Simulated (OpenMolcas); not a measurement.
# NaSH (SMILES [Na][SH]), step by step, part 3 of 4

OpenMolcas 26.06.

## 6. The vertical excitations at CASSCF(8,7)/ANO-RCC-VDZP (DKH2, RICD fitting, 5 states averaged) (run 5)

Input file struct.xyz:

```xyz
3

Na     1.522800    -0.206700     0.802700
S     -0.548100     0.679300    -0.223400
H     -0.985700    -0.537400    -0.592500
```

Input file step5.input:

```
>>> EXPORT MOLCAS_PRINT=2

&GATEWAY
 Coord
 struct.xyz
 Basis
 ANO-RCC-VDZP
 Group
 NoSym
 RICD

&SEWARD

&RASSCF
 FileOrb
 $CurrDir/step2.RasOrb
 Spin
 1
 Nactel
 8 0 0
 Inactive
 10
 Ras2
 7
 CIRoot
 5 5 1
 OrbListing
 Nothing

&RASSI
 NrOfJobIphs
 1 all
```

Started as:

```bash
$ export MOLCAS_MEM=1860
$ pymolcas step5.input > step5.log
```

Log:

```text
--- Start Module: gateway ---

                                              &GATEWAY

                       available to each process: 1.9 GB of memory, 1 thread

++    Symmetry information:
      ---------------------

                    Character Table for C1

                             E
                    a        1  x, y, xy, Rz, z, xz, Ry, yz, Rx, I
--

++    Basis set information:
      ----------------------

      Basis set label: NA.ANO-RCC...4S3P1D.

      Electronic valence basis set:
      ------------------
      Associated Effective Charge  11.000000 au
      Associated Actual Charge     11.000000 au
      Nuclear Model: Point charge

      Shell  nPrim  nBasis  Cartesian Spherical Contaminant
         s      17       4        X
         p      12       3        X
         d       5       1                 X

      Basis set label: S.ANO-RCC...4S3P1D.

      Electronic valence basis set:
      ------------------
      Associated Effective Charge  16.000000 au
      Associated Actual Charge     16.000000 au
      Nuclear Model: Point charge

      Shell  nPrim  nBasis  Cartesian Spherical Contaminant
         s      17       4        X
         p      12       3        X
         d       5       1                 X

      Basis set label: H.ANO-RCC...2S1P.

      Electronic valence basis set:
      ------------------
      Associated Effective Charge   1.000000 au
      Associated Actual Charge      1.000000 au
      Nuclear Model: Point charge

      Shell  nPrim  nBasis  Cartesian Spherical Contaminant
         s       8       2        X
         p       4       1        X
--

++    Molecular structure info:
      -------------------------

                    ************************************************
                    **** Cartesian Coordinates / bohr, angstrom ****
                    ************************************************

     Center  Label                x              y              z                     x              y              z
        1      NA1              2.877675      -0.390606       1.516883              1.522800      -0.206700       0.802700
        2      S2              -1.035759       1.283691      -0.422165             -0.548100       0.679300      -0.223400
        3      H3              -1.862703      -1.015539      -1.119663             -0.985700      -0.537400      -0.592500

                    ***************************************
                    *    InterNuclear Distances / bohr    *
                    ***************************************

               1 NA1           2 S2            3 H3
    1 NA1      0.000000
    2 S2       4.677408        0.000000
    3 H3       5.460137        2.541023        0.000000

                    *******************************************
                    *    InterNuclear Distances / angstrom    *
                    *******************************************

               1 NA1           2 S2            3 H3
    1 NA1      0.000000
    2 S2       2.475178        0.000000
    3 H3       2.889380        1.344651        0.000000
--

            Nuclear Potential Energy             45.93895788 au

--- Stop Module: gateway /rc=_RC_ALL_IS_WELL_ ---

--- Start Module: seward ---

                                              &SEWARD

                       available to each process: 1.9 GB of memory, 1 thread

               SEWARD will generate:
                  Multipole Moment integrals up to order  2
                  Kinetic Energy integrals
                  Nuclear Attraction integrals (point charge)
                  One-Electron Hamiltonian integrals
                  Velocity integrals
                  Relativistic Douglas-Kroll-Hess integrals:
                    - Parametrization         : EXP
                    - DKH order of Hamiltonian: 2
                    - DKH order of Properties : 0
                         - multipole moment operators
                         - electric potential operators
                         - contact operators
                  Orbital angular momentum around (  0.5568   0.5546   0.3617 )
                  Velocity quadrupole around (  0.5568   0.5546   0.3617 )
                  Atomic mean-field integrals
                  RI decomposed two-electron repulsion integrals stored Cholesky style
                   - acCD auxiliary basis
                   - CD Threshold:   1.00E-04

                   Integrals are discarded if absolute value <: 1.00E-14
                   Integral cutoff threshold is set to       <: 1.00E-16

            Nuclear Potential Energy             45.93895788 au

      Basis set specifications :
      Symmetry species         a
      Basis functions           41

--- Stop Module: seward /rc=_RC_ALL_IS_WELL_ ---

--- Start Module: rasscf ---

                                              &RASSCF

                       available to each process: 1.9 GB of memory, 1 thread

      Header of the ONEINT file:
      --------------------------

      OrdInt status: non-squared

      Cartesian coordinates in angstrom:
      -----------------------------------------------------
      No.  Label        X            Y            Z
      -----------------------------------------------------
       1   NA1        1.52280000  -0.20670000   0.80270000
       2   S2        -0.54810000   0.67930000  -0.22340000
       3   H3        -0.98570000  -0.53740000  -0.59250000
      -----------------------------------------------------
      Nuclear repulsion energy =   45.93895788

++    Wave function specifications:
      -----------------------------

[... 36 lines left out ...]
      weights                                0.200 0.200 0.200 0.200 0.200
[... 27 lines left out ...]
                                         RASSCF iterations: Energy and convergence statistics
[... 9 lines left out ...]
      Convergence after  5 iterations
[... 7 lines left out ...]
      Note: transformation to natural orbitals
[... 2 lines left out ...]
      printout of CI-coefficients larger than  0.05 for root  1
      energy=    -561.303038
      conf/sym  1111111     Coeff  Weight
[... 4 lines left out ...]
      printout of CI-coefficients larger than  0.05 for root  2
      energy=    -561.237096
      conf/sym  1111111     Coeff  Weight
[... 5 lines left out ...]
      printout of CI-coefficients larger than  0.05 for root  3
      energy=    -561.204981
      conf/sym  1111111     Coeff  Weight
[... 5 lines left out ...]
      printout of CI-coefficients larger than  0.05 for root  4
      energy=    -561.183425
      conf/sym  1111111     Coeff  Weight
[... 5 lines left out ...]
      printout of CI-coefficients larger than  0.05 for root  5
      energy=    -561.165508
      conf/sym  1111111     Coeff  Weight
[... 6 lines left out ...]
      Natural orbitals and occupation numbers for root  1
[... 2 lines left out ...]
      Natural orbitals and occupation numbers for root  2
[... 2 lines left out ...]
      Natural orbitals and occupation numbers for root  3
[... 2 lines left out ...]
      Natural orbitals and occupation numbers for root  4
[... 2 lines left out ...]
      Natural orbitals and occupation numbers for root  5
[... 3 lines left out ...]
      *                                                    Final results                                                     *
[... 2 lines left out ...]
++    Final optimization conditions:
[... 3 lines left out ...]
      RASSCF energy for state  5                   -561.16550824
[... 9 lines left out ...]
      Final state energy(ies):
[... 2 lines left out ...]
::    RASSCF root number  1 Total energy:   -561.30303842
::    RASSCF root number  2 Total energy:   -561.23709606
::    RASSCF root number  3 Total energy:   -561.20498139
::    RASSCF root number  4 Total energy:   -561.18342491
::    RASSCF root number  5 Total energy:   -561.16550824
      Von Neumann Entropy (Root   1) =  0.14121
[... 28 lines left out ...]
      Dipole Moment (debye):
[... 53 lines left out ...]
      Von Neumann Entropy (Root   2) =  1.06546
[... 28 lines left out ...]
      Dipole Moment (debye):
[... 52 lines left out ...]
      Von Neumann Entropy (Root   3) =  0.87776
[... 28 lines left out ...]
      Dipole Moment (debye):
[... 52 lines left out ...]
      Von Neumann Entropy (Root   4) =  1.06813
[... 28 lines left out ...]
      Dipole Moment (debye):
[... 52 lines left out ...]
      Von Neumann Entropy (Root   5) =  1.06572
[... 28 lines left out ...]
      Dipole Moment (debye):
[... 53 lines left out ...]
      Natural orbitals for root   1 are written to the RASORB.1 file
      Natural orbitals for root   2 are written to the RASORB.2 file
      Natural orbitals for root   3 are written to the RASORB.3 file
      Natural orbitals for root   4 are written to the RASORB.4 file
      Natural orbitals for root   5 are written to the RASORB.5 file
      Spin density orbitals for root   1 are written to the SPDORB.1 file
      Spin density orbitals for root   2 are written to the SPDORB.2 file
      Spin density orbitals for root   3 are written to the SPDORB.3 file
      Spin density orbitals for root   4 are written to the SPDORB.4 file
      Spin density orbitals for root   5 are written to the SPDORB.5 file
[... 16 lines left out ...]
   Specific data for JOBIPH file JOBIPH
   -------------------------------------

   Header from SEWARD:

   CASSCF title (first line only):
       (No title given)

  STATE IRREP:                1
  SPIN MULTIPLICITY:          1
  ACTIVE ELECTRONS:           8
  MAX RAS1 HOLES:             0
  MAX RAS3 ELECTRONS:         0
  NR OF CONFIG:             490

   The following data are common to all the states:
   ------------------------------------------------
   (note: frozen counts as inactive, deleted as secondary)

      Nr of irreps: 1

                 Total     No./Irrep
      Irrep                  1
                             a

      INACTIVE      10      10
      ACTIVE         7       7
      SECONDARY     24      24
      BASIS         41      41

      RAS1           0       0
      RAS2           7       7
      RAS3           0       0

        MATRIX ELEMENTS WILL BE COMPUTED FOR THE FOLLOWING ONE-ELECTRON OPERATORS, UNLESS ZERO BY SYMMETRY.
   (Herm=Hermitian, Anti=Antihermitian, Sing=Singlet operator, Trip=Triplet operator)
     MLTPL  0   1 (HERMSING)     MLTPL  1   1 (HERMSING)     MLTPL  1   2 (HERMSING)
     MLTPL  1   3 (HERMSING)     MLTPL  2   1 (HERMSING)     MLTPL  2   2 (HERMSING)
     MLTPL  2   3 (HERMSING)     MLTPL  2   4 (HERMSING)     MLTPL  2   5 (HERMSING)
     MLTPL  2   6 (HERMSING)     VELOCITY   1 (ANTISING)     VELOCITY   2 (ANTISING)
     VELOCITY   3 (ANTISING)     ANGMOM     1 (ANTISING)     ANGMOM     2 (ANTISING)
     ANGMOM     3 (ANTISING)     MLTPV  2   1 (ANTISING)     MLTPV  2   2 (ANTISING)
     MLTPV  2   3 (ANTISING)     MLTPV  2   4 (ANTISING)     MLTPV  2   5 (ANTISING)
     MLTPV  2   6 (ANTISING)

       EIGENSTATES OF A SPIN-FREE HAMILTONIAN WILL BE COMPUTED BASED ON:

  A Hamiltonian matrix computed by RASSI.

  Nr of states:                    5

   State:        1   2   3   4   5
  JobIph:        1   1   1   1   1
 Root nr:        1   2   3   4   5

  HAMILTONIAN MATRIX FOR THE ORIGINAL STATES:

  Diagonal, with energies
   -561.30303842   -561.23709606   -561.20498139   -561.18342491   -561.16550824

      OVERLAP MATRIX FOR THE ORIGINAL STATES:

  Diagonal, with elements
      1.00000000      1.00000000      1.00000000      1.00000000      1.00000000

::    RASSI State    1     Total energy:    -561.30303842130820
::    RASSI State    2     Total energy:    -561.23709605789952
::    RASSI State    3     Total energy:    -561.20498139010442
::    RASSI State    4     Total energy:    -561.18342491346334
::    RASSI State    5     Total energy:    -561.16550824221304

      ****************************************************************************************************
      *                                         Spin-free section                                        *
      *                 Note: index according to input order, order according to energy.                 *
      ****************************************************************************************************

  SPIN-FREE ENERGIES:
  (Shifted by EMIN (a.u.) =       -561.3030384213)

 SF State       Relative EMIN(au)   Rel lowest level(eV)    D:o, cm**(-1)

     1             0.0000000000        0.0000000000              0.0000
     2             0.0659423634        1.7943831207          14472.6759
     3             0.0980570312        2.6682677502          21521.0308
     4             0.1196135078        3.2548493622          26252.1305
     5             0.1375301791        3.7423868238          30184.3854

++ Dipole transition strengths (spin-free states):
   -----------------------------------------------
     for osc. strength at least  1.00000000E-05

      From   To        Osc. strength     Einstein coefficients Ax, Ay, Az (sec-1)    Total A (sec-1)
     -----------------------------------------------------------------------------------------------
         1    2       3.30113920E-03  1.03747857E+05  4.15655743E+03  3.53310919E+05  4.61215333E+05
         1    3       3.96737032E-01  8.39401789E+07  1.83784238E+07  2.02477051E+07  1.22566308E+08
         1    4       3.90602965E-04  4.03907911E+04  1.61821545E+03  1.37549867E+05  1.79558874E+05
[... 4 lines of this table left out ...]
         3    5       1.31388932E-01  9.05293982E+05  5.09418508E+06  5.78207705E+05  6.57768677E+06
     -----------------------------------------------------------------------------------------------
--

++ Velocity transition strengths (spin-free states):
   -------------------------------------------------
     for osc. strength at least  1.00000000E-05

      From   To        Osc. strength     Einstein coefficients Ax, Ay, Az (sec-1)    Total A (sec-1)
     -----------------------------------------------------------------------------------------------
         1    2       3.56683538E-02  1.12098127E+06  4.49110381E+04  3.81747576E+06  4.98336807E+06
         1    3       2.22524430E-01  4.84721444E+07  8.30028606E+06  1.19733521E+07  6.87457826E+07
         1    4       2.34144700E-04  2.42120241E+04  9.70030124E+02  8.24534793E+04  1.07635534E+05
[... 6 lines of this table left out ...]
         4    5       4.02525973E-03  9.33888031E+03  3.74153256E+02  3.18033429E+04  4.15163764E+04
     -----------------------------------------------------------------------------------------------
--

++ Length and velocity gauge comparison (spin-free states):
   --------------------------------------------------------

 --------------------------------------------------
 A comparison between the dipole oscillator strengths in
 length and velocity gauge will be performed

     All dipole oscillator differences above the tolerance of   1.00000000E-01  will be printed

 Due to basis set deficiency these oscillator may be problematic

 The tolerance is defined as ABS(1-O_l/O_v)
 O_l : dipole oscillator strength in length gauge
 O_p : dipole oscillator strength in velocity gauge
 --------------------------------------------------

  Problematic transitions have been found

      From   To       Difference (%) Osc. st. (len.) Osc. st. (vel.)
     ---------------------------------------------------------------
         1    2            90.744907  3.30113920E-03  3.56683538E-02
         1    3            78.289203  3.96737032E-01  2.22524430E-01
         1    4            66.821186  3.90602965E-04  2.34144700E-04
         1    5            25.664278  1.83407248E-01  1.45950186E-01
         2    3            99.116156  2.50855116E-04  2.83822792E-02
         2    4            29.264378  2.37732160E-01  3.36085489E-01
         2    5      --------------- below threshold  3.51911979E-04
         3    4            45.586498  1.82651338E-05  3.35672820E-05
         3    5            36.893059  1.31388932E-01  2.08200446E-01
         4    5      --------------- below threshold  4.02525973E-03
     ---------------------------------------------------------------

 Number of problematic transitions =                    10

--

 Electric-dipole - electric-octupole not included
 Electric-dipole - magnetic-quadrupole not included

      ****************************************************************************************************
      *                                    Special properties section                                    *
      ****************************************************************************************************

--- Stop Module: rassi /rc=_RC_ALL_IS_WELL_ ---

.##################.
.# Happy landing! #.
.##################.

    Timing: Wall=4.77 User=4.13 System=0.63
```

Wall time 5.1 s (1 thread of Arm Neoverse V1, shared host).

The roots found:

```
excited state  energy (eV)  strength
            1        1.794    0.0033
            2        2.668    0.3967
            3        3.255    0.0004
            4        3.742    0.1834
```

## 7. Energy and gradient at CASSCF(8,7)/ANO-RCC-VDZP (DKH2, RICD fitting, 5 states averaged, root 1) (run 6)

struct.xyz is that of step 6.

Input file step6.input:

```
* HNaS CASSCF

&GATEWAY
  Coord
  struct.xyz
  Basis
  ANO-RCC-VDZP
  Group
  NoSym
  RICD

&SEWARD

&RASSCF
  FileOrb
  $CurrDir/step2.RasOrb
  Spin
  1
  Nactel
  8 0 0
  Inactive
  10
  Ras2
  7
  CIRoot
  5 5 1
  RlxRoot
  1
  OrbListing
  Nothing

&ALASKA
```

Started as:

```bash
$ export MOLCAS_MEM=1860
$ pymolcas step6.input > step6.log
```

Log, shortened:

```text
--- Start Module: gateway ---
[...]
      Basis functions           41
[...]
      Number of active orbitals                  7
[...]
      Spin quantum number                      0.0
[...]
      Active orbitals                            7
[...]
      Number of CSFs                           490
[...]
      Number of root(s) required                 5
[...]
      Convergence after  5 iterations
[...]
      Natural orbitals and occupation numbers for root  1
      sym 1:   1.997194   1.999237   1.978858   1.991808   0.017399   0.001570   0.013935
      Natural orbitals and occupation numbers for root  2
      sym 1:   1.993409   1.999907   1.986321   1.006177   0.999894   0.000368   0.013924
      Natural orbitals and occupation numbers for root  3
      sym 1:   1.992616   1.998325   1.523712   1.986768   0.479978   0.002955   0.015646
[...]
::    RASSCF root number  1 Total energy:   -561.30303842
::    RASSCF root number  2 Total energy:   -561.23709606
::    RASSCF root number  3 Total energy:   -561.20498139
::    RASSCF root number  4 Total energy:   -561.18342491
::    RASSCF root number  5 Total energy:   -561.16550824
[...]
      Total electronic charge=   28.000000
      Total            charge=   -0.000000
[...]
```

It took 6.3 s on 1 thread of Arm Neoverse V1, shared host.

The roots found:

```
excited state  energy (eV)
            1        1.794
            2        2.668
            3        3.255
            4        3.742
```

(Continued in part 4 of 4.)
